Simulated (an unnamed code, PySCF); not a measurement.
System: C₂H₃S (charge -1, singlet). It need not be the lowest isomer of its formula. Whether it binds its extra electron was not tested at this geometry. 
Structure (B3LYP-D3(BJ)/def2-TZVP (unnamed code) minimum search):
```xyz
6

C     -0.1130    -0.8262    -0.9350
S     -0.0049    -0.0107     0.8696
C     -0.0216     0.6483    -0.8462
H      0.9222    -1.1936    -1.0633
H      0.8867     1.2037    -1.1091
H     -0.9225     1.2286    -1.0535
```
Charge -1, spin multiplicity 1.

Total electronic energies in hartree. Correlated levels leave the core frozen unless marked. Spin-orbit coupling is left out. Non-relativistic. Basis-set limits of correlation are two-point, X^-3; Hartree-Fock from the larger set. The bracket is a focal-point correction in the basis named.

| level | program | energy (Eh) |
|---|---|---|
| SVWN5/def2-TZVPD | unnamed code | -474.09231 |
| PBE-D4/def2-TZVPD | unnamed code + dftd4 | -475.91646 |
| BP86/def2-TZVPD | PySCF | -476.23356 |
| B3LYP-D3(BJ)/def2-TZVPD | unnamed code + dftd3 | -476.21294 |
| PBE0-D3(BJ)/def2-TZVP | unnamed code + dftd3 | -475.94617 |
| PBE0-D3(BJ)/def2-TZVPD | unnamed code + dftd3 | -475.95155 |
| PBE0/def2-QZVPP | unnamed code | -475.96377 |
| BHLYP/def2-TZVPD | unnamed code | -476.12319 |
| r2SCAN0/def2-TZVPD | unnamed code | -476.09313 |
| HSE06-D3(BJ)/def2-TZVPD | unnamed code + dftd3 | -475.93871 |
| HSE06-D4/def2-TZVPD | unnamed code + dftd4 | -475.93975 |
| wB97X-V/def2-TZVPD | unnamed code | -476.09752 |
| B2GP-PLYP-D3(BJ)/def2-TZVPD | unnamed code + dftd3 | -475.92106 |
| MP2/STO-3G | unnamed code | -469.56922 |
| SCS-MP2/STO-3G | unnamed code | -469.57873 |
| SCS-MP2/cc-pV(T+d)Z | unnamed code | -475.47389 |
| CCSD/STO-3G | unnamed code | -469.60354 |
| CCSD/aug-cc-pV(D+d)Z | unnamed code | -475.40961 |
| CCSD/cc-pVTZ | unnamed code | -475.50335 |
| CCSD(T)/aug-cc-pV(T+d)Z | unnamed code | -475.55496 |
| CCSD(T)/cc-pVTZ | unnamed code | -475.53139 |
| CCSD(T) with core electrons (1s frozen past Ne)/cc-pwCVTZ | unnamed code | -475.90483 |
| RI-MP2/CBS(aug-cc-pV(T+d)Z,aug-cc-pV(Q+d)Z)+[CCSD(T)-MP2]/aug-cc-pV(T+d)Z | unnamed code | -475.6164 |

Totals of different functionals don't rank their quality; only differences between species are comparable.
